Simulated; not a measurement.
Input: A basis named .json is the Basis Set Exchange file of that set.

Input:
```yaml
crystal:
  periodic: [false, false, false]
  atoms:
    - {symbol: Cl, position_ang: [-0.00000000, -0.00000000, -0.50551697]}
    - {symbol: O, position_ang: [0.00000000, 0.00000000, 1.07422357]}
basis:
  gaussian:
    orbitals: def2-QZVPPD.json
total_charge: 1
magnetization: {spin_polarized: true, initial_magnetization: 2}
correlation: {method: ccsd_t, electrons: outside_noble_gas}
```

Q: Predict the final energy.

A: -534.38499 Eh (CCSD(T)/def2-QZVPPD). The basis has 145 functions.
